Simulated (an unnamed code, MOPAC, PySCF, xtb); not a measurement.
Complex: C2H4 (SMILES C=C) (first 6 atoms) with CH2O (SMILES C=O); geometry from B3LYP-D3(BJ)/def2-TZVP, rigid monomers moved along the line of their centres of mass till C2···C7 is 2.96 Å.
(charge 0, multiplicity 1):
| atom | x (Å) | y (Å) | z (Å) |
|---|---|---|---|
| C | -0.6414 | -0.4697 | 0.3149 |
| C | 0.2091 | 0.5451 | 0.2464 |
| H | -0.3536 | -1.4234 | 0.7403 |
| H | -1.6558 | -0.3890 | -0.0569 |
| H | -0.0744 | 1.4980 | -0.1843 |
| H | 1.2247 | 0.4600 | 0.6134 |
| C | -0.1825 | 0.2085 | 3.1605 |
| O | 0.7098 | -0.5057 | 3.5252 |
| H | -0.0255 | 1.2800 | 2.9332 |
| H | -1.2182 | -0.1594 | 3.0326 |

| level | interaction energy (kcal/mol) | minus MP2/CBS(aug-cc-pVDZ, aug-cc-pVTZ) + ΔCCSD(T)/aug-cc-pVDZ | cost |
|---|---|---|---|
| AM1 | 0.71 | 1.60 | - |
| PM3 | 1.69 | 2.58 | - |
| PM7 | -0.83 | 0.06 | - |
| GFN1-xTB | -1.18 | -0.29 | - |
| HF/STO-3G (no counterpoise) | 2.51 | 3.40 | - |
| HF/6-31G* | 2.59 | 3.48 | - |
| HF/6-31G* (no counterpoise) | 1.51 | 2.40 | - |
| HF/aug-cc-pVTZ | 2.66 | 3.55 | - |
| PBE-D3(BJ)/def2-TZVPPD | -1.89 | -1.00 | ×1 |
| r2SCAN/def2-TZVPPD | -1.40 | -0.51 | ×2 |
| r2SCAN-D3(BJ)/def2-TZVPPD | -1.92 | -1.03 | ×2 |
| r2SCAN-D4/def2-TZVPPD | -1.83 | -0.94 | ×2 |
| B3LYP/6-311+G** (no counterpoise) | 0.95 | 1.84 | - |
| B3LYP/def2-TZVPPD | 1.09 | 1.98 | ×1 |
| M06-2X/6-31G* (no counterpoise) | -2.41 | -1.52 | - |
| wB97M-V/def2-TZVPPD | -1.09 | -0.20 | ×3 |
| MP2/6-31G* | 1.06 | 1.95 | - |
| MP2/aug-cc-pVDZ | -0.41 | 0.48 | - |
| MP2/aug-cc-pVTZ | -1.05 | -0.16 | ×1 |
| MP2/CBS(aug-cc-pVDZ, aug-cc-pVTZ) + ΔCCSD(T)/aug-cc-pVDZ | -0.89 | 0.00 | ×10 |

 The comparison column counts from a level with limits of its own.

The rows run from -2.41 (M06-2X/6-31G* (no counterpoise)) to 2.66 kcal/mol (HF/aug-cc-pVTZ). From aug-cc-pVDZ to aug-cc-pVTZ MP2 changes by -0.64. The dispersion term adds -0.52 in r2SCAN-D3(BJ), -0.43 in r2SCAN-D4. The 3 functionals in def2-TZVPPD without D3 or D4 span 2.49, from r2SCAN to B3LYP.

Counterpoise-corrected where a basis set is named; no monomer relaxation. Rows marked so take none.

Correlated levels freeze the cores. CBS: X⁻³ extrapolation of the correlation energy, Hartree–Fock from the larger set. Rows in 6-311+G**, 6-31G*, STO-3G carry no dispersion term and start afresh at each structure (6-31G* with six Cartesian d functions). MP2/6-31G* freezes PySCF's default core. The state that AM1, PM3, PM7 reach isn't checked; PM7 holds dispersion and hydrogen-bond terms.

The values were computed with the unnamed code; MOPAC for AM1, PM3, PM7 (differences of heats of formation); PySCF for 6-311+G** rows, 6-31G* rows, STO-3G rows, the dispersion terms; xtb for the GFN methods. Values without a source in brackets are computed.

Costs are rough ratios of core time to PBE/def2-TZVPPD (about 8 s over the structures, on one shared machine); a dash marks a level with no comparable run of its own.
